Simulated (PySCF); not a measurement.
# WCl4O− (doublet): EPR parameters

Aim: compute the EPR parameters of WCl4O− (doublet) (`[O]=[W-]([Cl])([Cl])([Cl])[Cl]`).

Programs: PySCF 2.14.0, with routines of our own; each step states its level. All values are computed. Atoms count from 0.

### 1 The starting structure

6 atoms, charge -1, multiplicity 2; geometry from: GFN2-xTB.

### 2 Relaxing the molecule at PBE0-D3(BJ)/def2-SVP

What the job is given:

```
{"job": {"xc": "PBE0", "basis": "def2-SVP", "d3": "d3bj", "grid": 1, "maxiter": 30, "shake": 0.01, "kind": "geom"}, "charge": -1, "multiplicity": 2}
O     -0.773450    -0.757310    -1.571630
W     -0.098720    -0.090850    -0.191000
Cl     1.487230    -1.574600     0.637820
Cl    -1.317430    -0.785470     1.656140
Cl    -1.041050     1.995610     0.261360
Cl     1.767580     1.182600    -0.837360
```

Command:

```
> OMP_NUM_THREADS=1 python heavy_run.py task.json out
```

The driver reads the jobs from task.json and runs them one after another.

What it wrote:

```text
step   0  E = -1982.15619220  max force = 0.013432
step   1  E = -1982.15990548  max force = 0.015508
step   2  E = -1982.16039951  max force = 0.011059
step   3  E = -1982.16058414  max force = 0.000544
step   4  E = -1982.16059167  max force = 0.000435
optimisation converged
```

Wall time 89 s (1 thread of Arm Neoverse V2, shared host); peak memory 0.57 GiB.

Step by step:

```
step  energy from step 0 (eV)  largest force component (eV/Å)
   0                   0.0000                          0.6907
   1                  -0.1010                          0.7975
   2                  -0.1145                          0.5687
   3                  -0.1195                          0.0280
   4                  -0.1197                          0.0224
```

Distances of close pairs at the start and the end, largest changes first:

| bond | before (Å) | after (Å) | change (Å) |
| --- | --- | --- | --- |
| W1–Cl3 | 2.319 | 2.371 | +0.052 |
| W1–Cl2 | 2.325 | 2.366 | +0.042 |
| W1–Cl4 | 2.334 | 2.368 | +0.035 |
| W1–Cl5 | 2.350 | 2.373 | +0.023 |
| O0–W1 | 1.675 | 1.681 | +0.006 |

The final coordinates are the input of the step that follows.

```
                         at the end point                value
  point group (found at 0.08 Å tolerance)                  C4v
rotational constants (GHz, main isotopes)  1.112, 1.108, 0.695
                                     ⟨S²⟩                0.756
```

### 3 EPR parameters: PBE0/pcH-1 W:dyall-v2z Cl:us-pcH-1, spin–orbit

What the job is given:

```
{"job": {"kind": "hepr", "xc": "PBE0", "basis": {"default": "pcH-1", "W": "dyall-v2z", "Cl": "us-pcH-1"}, "rel": "so"}, "charge": -1, "multiplicity": 2}
O     -0.743366    -0.718452    -1.520982
W     -0.057182    -0.062540    -0.133728
Cl     1.540808    -1.649728     0.592485
Cl    -1.379768    -0.831311     1.678208
Cl    -1.145398     2.015702     0.192313
Cl     1.807723     1.216410    -0.852908
```

Method: PBE0/pcH-1 W:dyall-v2z Cl:us-pcH-1 EPR parameters from three collinear SCF solutions, X2C with spin-orbit coupling, screened-nuclear two-electron part, Gaussian nuclei, gas phase.

What it wrote:

```text
spin-free SCF
start: lowest of 5 solutions in x2c-SVPall, at 0.0000 0.0000 0.0000 0.0000 0.0000 Eh above it
final grid: 73784 points
cycle   1  E = -18065.0041387398  dE = -1.172e+00  |g| = 2.151e+00  |ddm| = 1.128e+00
cycle   2  E = -18064.9891593848  dE =  1.498e-02  |g| = 2.292e-01  |ddm| = 2.098e-01
cycle   3  E = -18064.8118843923  dE =  1.773e-01  |g| = 8.142e-01  |ddm| = 5.866e-01
cycle   4  E = -18065.0053413590  dE = -1.935e-01  |g| = 6.732e-02  |ddm| = 3.908e-01
cycle   5  E = -18065.0073275817  dE = -1.986e-03  |g| = 2.226e-02  |ddm| = 6.256e-02
cycle   6  E = -18065.0074938026  dE = -1.662e-04  |g| = 5.638e-03  |ddm| = 1.282e-02
cycle   7  E = -18065.0075005327  dE = -6.730e-06  |g| = 1.206e-03  |ddm| = 4.258e-03
cycle   8  E = -18065.0075010154  dE = -4.827e-07  |g| = 1.667e-04  |ddm| = 7.386e-04
cycle   9  E = -18065.0075010370  dE = -2.157e-08  |g| = 6.669e-05  |ddm| = 2.310e-04
cycle  10  E = -18065.0075010419  dE = -4.897e-09  |g| = 2.537e-05  |ddm| = 1.115e-04
converged SCF energy = -18065.0075010419
two-component SCF, magnetisation along principal axis 1
cycle   1  E = -18057.6990159139  dE = -1.806e+04  |FDS-SDF| = 4.285e+02
cycle   2  E = -18076.9648027956  dE = -1.927e+01  |FDS-SDF| = 1.365e+00
cycle   3  E = -18076.9686613934  dE = -3.859e-03  |FDS-SDF| = 1.121e-01
cycle   4  E = -18076.9684270389  dE =  2.344e-04  |FDS-SDF| = 1.494e-01
cycle   5  E = -18076.9691103699  dE = -6.833e-04  |FDS-SDF| = 2.730e-02
cycle   6  E = -18076.9692051463  dE = -9.478e-05  |FDS-SDF| = 1.594e-02
cycle   7  E = -18076.9692781258  dE = -7.298e-05  |FDS-SDF| = 4.437e-03
cycle   8  E = -18076.9693207046  dE = -4.258e-05  |FDS-SDF| = 3.435e-03
cycle   9  E = -18076.9693323193  dE = -1.161e-05  |FDS-SDF| = 1.046e-03
cycle  10  E = -18076.9693346913  dE = -2.372e-06  |FDS-SDF| = 3.968e-04
cycle  11  E = -18076.9693350354  dE = -3.441e-07  |FDS-SDF| = 1.871e-04
cycle  12  E = -18076.9693350782  dE = -4.284e-08  |FDS-SDF| = 8.304e-05
cycle  13  E = -18076.9693350944  dE = -1.618e-08  |FDS-SDF| = 4.452e-05
converged, E = -18076.9693350944
two-component SCF, magnetisation along principal axis 2
cycle   1  E = -18057.6990159131  dE = -1.806e+04  |FDS-SDF| = 4.285e+02
cycle   2  E = -18076.9648028236  dE = -1.927e+01  |FDS-SDF| = 1.365e+00
cycle   3  E = -18076.9686613759  dE = -3.859e-03  |FDS-SDF| = 1.121e-01
cycle   4  E = -18076.9684269491  dE =  2.344e-04  |FDS-SDF| = 1.494e-01
cycle   5  E = -18076.9691102641  dE = -6.833e-04  |FDS-SDF| = 2.730e-02
cycle   6  E = -18076.9692050083  dE = -9.474e-05  |FDS-SDF| = 1.594e-02
cycle   7  E = -18076.9692779584  dE = -7.295e-05  |FDS-SDF| = 4.436e-03
cycle   8  E = -18076.9693204751  dE = -4.252e-05  |FDS-SDF| = 3.433e-03
cycle   9  E = -18076.9693320629  dE = -1.159e-05  |FDS-SDF| = 1.045e-03
cycle  10  E = -18076.9693344210  dE = -2.358e-06  |FDS-SDF| = 3.952e-04
cycle  11  E = -18076.9693347603  dE = -3.393e-07  |FDS-SDF| = 1.858e-04
cycle  12  E = -18076.9693348017  dE = -4.133e-08  |FDS-SDF| = 8.179e-05
cycle  13  E = -18076.9693348171  dE = -1.543e-08  |FDS-SDF| = 4.372e-05
converged, E = -18076.9693348171
two-component SCF, magnetisation along principal axis 3
cycle   1  E = -18057.6990159134  dE = -1.806e+04  |FDS-SDF| = 4.285e+02
cycle   2  E = -18076.9647990375  dE = -1.927e+01  |FDS-SDF| = 1.365e+00
cycle   3  E = -18076.9686599537  dE = -3.861e-03  |FDS-SDF| = 1.121e-01
cycle   4  E = -18076.9684269925  dE =  2.330e-04  |FDS-SDF| = 1.494e-01
cycle   5  E = -18076.9691103774  dE = -6.834e-04  |FDS-SDF| = 2.730e-02
cycle   6  E = -18076.9692051708  dE = -9.479e-05  |FDS-SDF| = 1.595e-02
cycle   7  E = -18076.9692780216  dE = -7.285e-05  |FDS-SDF| = 4.420e-03
cycle   8  E = -18076.9693198375  dE = -4.182e-05  |FDS-SDF| = 3.418e-03
cycle   9  E = -18076.9693308048  dE = -1.097e-05  |FDS-SDF| = 9.918e-04
cycle  10  E = -18076.9693327630  dE = -1.958e-06  |FDS-SDF| = 3.501e-04
cycle  11  E = -18076.9693329890  dE = -2.260e-07  |FDS-SDF| = 1.584e-04
cycle  12  E = -18076.9693330124  dE = -2.339e-08  |FDS-SDF| = 6.235e-05
converged, E = -18076.9693330124

g tensor 1.79736 1.80004 1.82725   isotropic 1.80822

Hyperfine (MHz)
atom isotope      a_iso        A1        A2        A3
  0    17O        6.38      -0.76       9.90       9.99
  1   183W     -195.46    -321.22    -132.73    -132.44
  2   35Cl        2.52     -13.75       7.47      13.85
  3   35Cl        2.47     -13.45       7.74      13.14
  4   35Cl        2.53     -13.80       7.49      13.90
  5   35Cl        2.52     -13.48       7.74      13.30

Field gradients (au) and densities at the nuclei (bohr^-3)
atom        Vxx        Vyy        Vzz        centre      nuclear mean
  0 O      0.1352     0.1382    -0.2735        312.903        312.893
  1 W     -1.8095    -1.9694     3.7789    1428072.451    1323978.516
  2 Cl    -0.4389    -1.2013     1.6402       3551.893       3547.816
  3 Cl    -0.4398    -1.2198     1.6596       3551.896       3547.819
  4 Cl    -0.4415    -1.1973     1.6388       3551.893       3547.816
  5 Cl    -0.4397    -1.2142     1.6539       3551.896       3547.818
without picture change
  1 W                            4.4962                   3648606.245
```

Wall time 21 min (1 thread of Arm Neoverse V2, shared host); peak memory 2 GiB.

From this job:

```
quantity   value
  g(iso)  1.8082
```

Mulliken spin populations:

```
atom  value (e)
  O0      -0.08
  W1       0.98
 Cl2       0.03
 Cl3       0.02
 Cl4       0.03
 Cl5       0.02
```

The fields below are evaluated on a grid from the run's orbitals.

ELF in a plane through or near 4 of the atoms.

Ten even steps from '0' (0.00) to '9' (0.89):
```
0000000000000000000000000000
0000000000000000000000000000
0000000000000145554310000000
0000011221000378988742100000
0000135665200499989975300000
0002479999810397372998510000
0013699659941288153997510000
0025795592852258989963100000
0025899527932322232100000000
0024699987524664222344421000
0001244432224664258899864200
0000000012322332397359985200
0000013699898522583746975200
0000157993428821498579963100
0000158991847930189999742000
0000035799899940025665310000
0000012468898730001221100000
0000000134555410000000000000
0000000000000000000000000000
0000000000000000000000000000
```
The map spans 9.2 Å across and 9.2 Å up, centred on the molecule. Atoms in the plane (x, y in Å): Cl2 (2.0, -1.1), Cl3 (-1.1, -2.0), Cl4 (-2.0, 1.1), Cl5 (1.1, 2.0).

log10 of the density (e/Å³) in the same plane.

Values, 10 rows by 14 columns:
```
-4.0 -4.0 -4.0 -4.0 -4.0 -4.0 -4.0 -3.3 -3.1 -3.2 -3.6 -4.0 -4.0 -4.0
-4.0 -4.0 -3.4 -2.8 -2.7 -2.8 -2.3 -1.6 -1.3 -1.4 -1.9 -2.6 -3.7 -4.0
-4.0 -2.8 -2.0 -1.4 -1.2 -1.5 -1.5 -0.5  0.1  0.0 -0.9 -1.7 -2.9 -3.8
-3.2 -2.0 -1.0  0.0  0.3 -0.1 -0.9 -0.2  0.4  0.4 -0.5 -1.5 -2.7 -4.0
-3.1 -1.8 -0.9  0.1  0.4  0.0 -0.3 -0.1 -0.4 -0.7 -1.2 -1.7 -2.5 -3.6
-3.7 -2.4 -1.7 -1.0 -0.8 -0.6  0.2  0.5 -0.3 -0.2 -0.2 -0.7 -1.6 -2.8
-4.0 -3.3 -2.3 -1.3 -0.3  0.1 -0.1 -0.6 -0.4  0.5  1.3 -0.1 -1.3 -2.5
-4.0 -3.3 -2.2 -1.0  0.2  3.0  0.2 -0.8 -1.1 -0.4 -0.3 -0.8 -1.8 -3.0
-3.9 -3.6 -2.8 -1.7 -0.9 -0.6 -0.8 -1.5 -2.1 -2.0 -2.0 -2.3 -3.0 -4.0
-4.0 -4.0 -4.0 -3.1 -2.5 -2.3 -2.4 -2.9 -3.5 -3.9 -3.9 -3.9 -3.8 -4.0
```
The map spans 9.2 Å across and 9.2 Å up, centred on the molecule. Atoms in the plane (x, y in Å): Cl2 (2.0, -1.1), Cl3 (-1.1, -2.0), Cl4 (-2.0, 1.1), Cl5 (1.1, 2.0).

On the surface of density 0.002 e/bohr³ the electrostatic potential runs from -4.65 V near Cl5 to -2.64 V near W1.

The spin density lies nearest to W1 69 %; O0 8 % (beta excess).

### 4 EPR parameters: PBE0/pcH-1 W:dyall-v2z Cl:us-pcH-1, spin-free

What the job is given:

```
{"job": {"kind": "hepr", "xc": "PBE0", "basis": {"default": "pcH-1", "W": "dyall-v2z", "Cl": "us-pcH-1"}, "rel": "sf"}, "charge": -1, "multiplicity": 2}
O     -0.743366    -0.718452    -1.520982
W     -0.057182    -0.062540    -0.133728
Cl     1.540808    -1.649728     0.592485
Cl    -1.379768    -0.831311     1.678208
Cl    -1.145398     2.015702     0.192313
Cl     1.807723     1.216410    -0.852908
```

Level: PBE0/pcH-1 W:dyall-v2z Cl:us-pcH-1 EPR parameters from three collinear SCF solutions, X2C without spin-orbit coupling, Gaussian nuclei, gas phase.

What it wrote:

```text
spin-free SCF
start: lowest of 5 solutions in x2c-SVPall, at 0.0000 0.0000 0.0000 0.0000 0.0000 Eh above it
final grid: 73784 points
cycle   1  E = -18065.0041387398  dE = -1.172e+00  |g| = 2.151e+00  |ddm| = 1.128e+00
cycle   2  E = -18064.9891593848  dE =  1.498e-02  |g| = 2.292e-01  |ddm| = 2.098e-01
cycle   3  E = -18064.8118843923  dE =  1.773e-01  |g| = 8.142e-01  |ddm| = 5.866e-01
cycle   4  E = -18065.0053413590  dE = -1.935e-01  |g| = 6.732e-02  |ddm| = 3.908e-01
cycle   5  E = -18065.0073275817  dE = -1.986e-03  |g| = 2.226e-02  |ddm| = 6.256e-02
cycle   6  E = -18065.0074938026  dE = -1.662e-04  |g| = 5.638e-03  |ddm| = 1.282e-02
cycle   7  E = -18065.0075005327  dE = -6.730e-06  |g| = 1.206e-03  |ddm| = 4.258e-03
cycle   8  E = -18065.0075010154  dE = -4.827e-07  |g| = 1.667e-04  |ddm| = 7.386e-04
cycle   9  E = -18065.0075010370  dE = -2.157e-08  |g| = 6.669e-05  |ddm| = 2.310e-04
cycle  10  E = -18065.0075010419  dE = -4.897e-09  |g| = 2.537e-05  |ddm| = 1.115e-04
converged SCF energy = -18065.0075010419
two-component SCF, magnetisation along principal axis 1
cycle   1  E = -18065.0075010403  dE = -1.807e+04  |FDS-SDF| = 3.588e-05
cycle   2  E = -18065.0075010410  dE = -7.167e-10  |FDS-SDF| = 2.831e-05
converged, E = -18065.0075010410
two-component SCF, magnetisation along principal axis 2
cycle   1  E = -18065.0075010396  dE = -1.807e+04  |FDS-SDF| = 3.588e-05
cycle   2  E = -18065.0075010411  dE = -1.470e-09  |FDS-SDF| = 2.831e-05
converged, E = -18065.0075010411
two-component SCF, magnetisation along principal axis 3
cycle   1  E = -18065.0075010402  dE = -1.807e+04  |FDS-SDF| = 3.588e-05
cycle   2  E = -18065.0075010410  dE = -7.931e-10  |FDS-SDF| = 2.831e-05
converged, E = -18065.0075010410

g tensor 2.00261 2.00261 2.00303   isotropic 2.00275

Hyperfine (MHz)
atom isotope      a_iso        A1        A2        A3
  0    17O        5.44      -2.02       9.14       9.21
  1   183W     -143.98    -213.75    -109.13    -109.07
  2   35Cl       -0.14     -12.77      -6.37      18.70
  3   35Cl       -0.19     -12.55      -6.05      18.04
  4   35Cl       -0.11     -12.77      -6.36      18.79
  5   35Cl       -0.14     -12.56      -6.06      18.20

Field gradients (au) and densities at the nuclei (bohr^-3)
atom        Vxx        Vyy        Vzz        centre      nuclear mean
  0 O      0.1407     0.1437    -0.2845        312.906        312.895
  1 W     -1.8137    -1.9727     3.7865    1421319.415    1317346.101
  2 Cl    -0.4322    -1.2065     1.6388       3551.903       3547.826
  3 Cl    -0.4334    -1.2250     1.6584       3551.906       3547.829
  4 Cl    -0.4348    -1.2026     1.6374       3551.903       3547.826
  5 Cl    -0.4333    -1.2194     1.6527       3551.906       3547.829
without picture change
  1 W                            4.5628                   3649096.205
```

Run time: 6.6 min. Hardware: 1 thread of Arm Neoverse V2, shared host; peak memory 1.9 GiB.

In short:

```
quantity   value
  g(iso)  2.0027
```

### 5 EPR parameters: PBE0/pcH-1 W:dyall-v2z Cl:us-pcH-1, non-relativistic

What the job is given:

```
{"job": {"kind": "hepr", "xc": "PBE0", "basis": {"default": "pcH-1", "W": "dyall-v2z", "Cl": "us-pcH-1"}, "rel": "nr"}, "charge": -1, "multiplicity": 2}
O     -0.743366    -0.718452    -1.520982
W     -0.057182    -0.062540    -0.133728
Cl     1.540808    -1.649728     0.592485
Cl    -1.379768    -0.831311     1.678208
Cl    -1.145398     2.015702     0.192313
Cl     1.807723     1.216410    -0.852908
```

Level: PBE0/pcH-1 W:dyall-v2z Cl:us-pcH-1 EPR parameters from three collinear SCF solutions, non-relativistic, Gaussian nuclei, gas phase.

What it wrote:

```text
non-relativistic SCF
start: lowest of 5 solutions in x2c-SVPall, at 0.0000 0.0000 0.0000 0.0000 0.0000 Eh above it
final grid: 73784 points
cycle   1  E = -17205.1328786975  dE = -1.887e+03  |g| = 1.890e+01  |ddm| = 4.428e+00
cycle   2  E = -17202.9348081771  dE =  2.198e+00  |g| = 8.520e+00  |ddm| = 1.949e+00
cycle   3  E = -17200.0698837828  dE =  2.865e+00  |g| = 8.191e+00  |ddm| = 5.494e+00
cycle   4  E = -17205.4244336180  dE = -5.355e+00  |g| = 2.124e+00  |ddm| = 5.191e+00
cycle   5  E = -17205.9627335866  dE = -5.383e-01  |g| = 1.415e+00  |ddm| = 1.650e+00
cycle   6  E = -17206.7213332305  dE = -7.586e-01  |g| = 3.315e-01  |ddm| = 8.756e-01
cycle   7  E = -17206.7332767064  dE = -1.194e-02  |g| = 2.195e-01  |ddm| = 2.979e-01
cycle   8  E = -17206.7542006605  dE = -2.092e-02  |g| = 6.205e-02  |ddm| = 2.205e-01
cycle   9  E = -17206.7557871768  dE = -1.587e-03  |g| = 1.446e-02  |ddm| = 3.733e-02
cycle  10  E = -17206.7558675784  dE = -8.040e-05  |g| = 1.709e-03  |ddm| = 1.007e-02
cycle  11  E = -17206.7558699717  dE = -2.393e-06  |g| = 7.661e-04  |ddm| = 2.046e-03
cycle  12  E = -17206.7558706789  dE = -7.072e-07  |g| = 3.399e-04  |ddm| = 1.079e-03
cycle  13  E = -17206.7558710065  dE = -3.276e-07  |g| = 1.325e-04  |ddm| = 1.026e-03
cycle  14  E = -17206.7558710480  dE = -4.155e-08  |g| = 5.229e-05  |ddm| = 3.816e-04
cycle  15  E = -17206.7558710523  dE = -4.278e-09  |g| = 3.286e-05  |ddm| = 1.192e-04
converged SCF energy = -17206.7558710523
two-component SCF, magnetisation along principal axis 1
cycle   1  E = -17206.7558710521  dE = -1.721e+04  |FDS-SDF| = 4.648e-05
cycle   2  E = -17206.7558710519  dE =  1.783e-10  |FDS-SDF| = 7.542e-05
converged, E = -17206.7558710519
two-component SCF, magnetisation along principal axis 2
cycle   1  E = -17206.7558710522  dE = -1.721e+04  |FDS-SDF| = 4.648e-05
cycle   2  E = -17206.7558710521  dE =  1.019e-10  |FDS-SDF| = 7.542e-05
converged, E = -17206.7558710521
two-component SCF, magnetisation along principal axis 3
cycle   1  E = -17206.7558710524  dE = -1.721e+04  |FDS-SDF| = 4.648e-05
cycle   2  E = -17206.7558710518  dE =  5.748e-10  |FDS-SDF| = 7.542e-05
converged, E = -17206.7558710518

Hyperfine (MHz)
atom isotope      a_iso        A1        A2        A3
  0    17O        5.64      -0.32       8.57       8.67
  1   183W     -110.26    -184.18     -73.34     -73.26
  2   35Cl       -0.03     -12.55      -7.41      19.88
  3   35Cl       -0.09     -12.30      -7.08      19.10
  4   35Cl        0.00     -12.56      -7.41      19.98
  5   35Cl       -0.05     -12.32      -7.10      19.27

Field gradients (au) and densities at the nuclei (bohr^-3)
atom        Vxx        Vyy        Vzz        centre      nuclear mean
  0 O      0.0937     0.0946    -0.1883        309.446        309.433
  1 W     -1.9463    -2.0571     4.0034     286043.700     284405.726
  2 Cl    -0.3783    -1.1055     1.4839       3210.902       3208.804
  3 Cl    -0.3798    -1.1252     1.5050       3210.904       3208.805
  4 Cl    -0.3808    -1.1008     1.4816       3210.902       3208.803
  5 Cl    -0.3797    -1.1186     1.4983       3210.903       3208.804
```

Run time: 4.5 min. Hardware: 1 thread of Arm Neoverse V2, shared host; peak memory 1.7 GiB.

### 6 Results

| quantity | value |
| --- | --- |
| point group | C4v |
| rotational constants (main isotopes) | 1.11, 1.11, 0.70 GHz |
| g(iso) (step 3, PBE0/pcH-1 W:dyall-v2z Cl:us-pcH-1, spin–orbit) | 1.8082 |
| a(iso) (step 3, PBE0/pcH-1 W:dyall-v2z Cl:us-pcH-1, spin–orbit) | 183W W1 -195.5, 17O O0 6.4, 35Cl Cl4 2.5 MHz |
| g(iso) (step 4, PBE0/pcH-1 W:dyall-v2z Cl:us-pcH-1, spin-free) | 2.0027 |
| a(iso) (step 4, PBE0/pcH-1 W:dyall-v2z Cl:us-pcH-1, spin-free) | 183W W1 -144.0, 17O O0 5.4, 35Cl Cl3 -0.2 MHz |
| a(iso) (step 5, PBE0/pcH-1 W:dyall-v2z Cl:us-pcH-1, non-relativistic) | 183W W1 -110.3, 17O O0 5.6, 35Cl Cl3 -0.1 MHz |

What this shows: The optimisation took 4 steps and gained 0.120 eV; among the close pairs (by a distance rule), W1–Cl3 changed most, from 2.319 to 2.371 Å. No frequency check was run at this level, so the end point may be a saddle. Without spin-orbit coupling g stays near the free electron's, so those rows hold no g shift.
